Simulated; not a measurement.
`FC1(S)CO1` and `FC1(Cl)CO1` differ in one atom or group.

PBE0-D4/def2-TZVP geometries, multiplicity 1. Each molecule was computed in one conformer, which needn't be the lowest.

```csv
property,`FC1(S)CO1`
size of the dipole moment (PBE/def2-TZVPP) / D,1.12
HOMO energy (PBE0/def2-TZVPP) / eV,-7.68
HOMO–LUMO gap (ωB97M-V/def2-TZVPP) / eV,12.07
LUMO energy (PBE/def2-TZVPP) / eV,-0.84
HOMO–LUMO gap (B3LYP/def2-TZVPP) / eV,7.28
"ideal-gas entropy at 298 K and 1 bar (rigid rotor, harmonic PBE0-D4/def2-TZVP) / J/(mol·K)",306
```

(1) What does the change do to each property? (An estimate is asked.)

## Answers

(1) The program gave:
```csv
property,`FC1(Cl)CO1`,shift
size of the dipole moment (PBE/def2-TZVPP) / D,2.09,0.97
HOMO energy (PBE0/def2-TZVPP) / eV,-8.93,-1.25
HOMO–LUMO gap (ωB97M-V/def2-TZVPP) / eV,13.93,1.86
LUMO energy (PBE/def2-TZVPP) / eV,-0.61,0.23
HOMO–LUMO gap (B3LYP/def2-TZVPP) / eV,8.89,1.61
"ideal-gas entropy at 298 K and 1 bar (rigid rotor, harmonic PBE0-D4/def2-TZVP) / J/(mol·K)",295,-11
```

With PBE0 the HOMO falls by 1.25 eV and the LUMO rises by 0.38 eV, so the gap widens by about 1.63 eV. PBE moves the HOMO by -1.08 eV and ωB97M-V by -1.27 eV. The zero-point energy changes by -22.0 kJ/mol with -3 modes. Dipoles are sizes alone; their direction can turn.

B3LYP here is the variant with VWN-RPA as its local correlation; programs differ in this.

Positive LUMOs are unbound, so they and the gaps depend on the basis.

Wall-clock times of runs on species here (7 to 8 atoms): PBE0-D4/def2-TZVPP single point (2 runs), 3.1 to 3.4 s each; B97M-V/def2-TZVPP single point (2 runs), 11 to 13 s each; wB97M-V/def2-TZVPP single point (2 runs), 12 to 14 s each; PBE0-D4/def2-TZVP relaxation (2 runs), 32 to 35 s each; PBE0-D4/def2-TZVP vibrational analysis (2 runs), 2 to 2.3 min each. They ran on 2 threads of Arm Neoverse V1 or Arm Neoverse V2. The hosts were shared, and the program was a development build.
